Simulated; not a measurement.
We consider chalcopyrite AgAlSe₂, described by r²SCAN (PAW).

Run with plane-wave cutoff 560 eV, 8×8×8 k mesh, Fermi–Dirac smearing 0.01 eV, no spin polarisation, scalar-relativistic PAW data made under PBE.

The volume scan:

| V (Å³/atom) | E − E_lowest (meV/atom) | P (GPa) |
|---|---|---|
| 23.630 | 7.82 | 2.642 |
| 24.122 | 1.88 | 1.252 |
| 24.615 | 0.00 | -0.001 |
| 25.107 | 1.74 | -1.114 |
| 25.599 | 6.72 | -2.104 |

Q: Estimate the bulk modulus and its pressure derivative from these points.

A: V0 = 24.615 Å³/atom, B0 = 58.9 GPa, B′ = 4.6 (fit to the energies at full precision).

Shape and atoms are relaxed at each volume.

Note: the bulk modulus comes from volumes at which shape and atoms were relaxed.

Cost on a shared machine: roughly 40 core-minutes.

The program is a quantum-chemistry and plane-wave code.
